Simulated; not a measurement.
The input, for the program:

```yaml
crystal:
  periodic: [false, false, false]
  atoms:
    - {symbol: Ti, position_ang: [0.000000, 0.000000, 0.000000]}
    - {symbol: H, position_ang: [0.000000, 0.000000, 1.612000]}
basis:
  gaussian: {orbitals: def2-mTZVP}
magnetization: {spin_polarized: false, initial_magnetization: 1}
correlation: {active_space: {window: {electrons: 3, orbitals: 3}, states: [{multiplicity: 2, weights: [0]}]}}
scf: {lower_state_search: full}
```

```sh
$ dft run in.yaml --threads 1 --pin off --events-out ev --progress --plain --max-ram 2393MiB
```

Question: One thing in this input was set wrong on purpose, beside settings that are merely unusual. What is the gravest fault, and what does the program do?

Answer: Impossible set of states or weights. How the run ends: refused.
```
Error: set 0 asks for 1 states and needs as many positive weights; it has [0.0]
```

Timing: the run behind this (2 atoms in its input) lasted 0.03 s of wall time on one thread of Arm Neoverse V1. The host was shared with other jobs. The program was a development build.
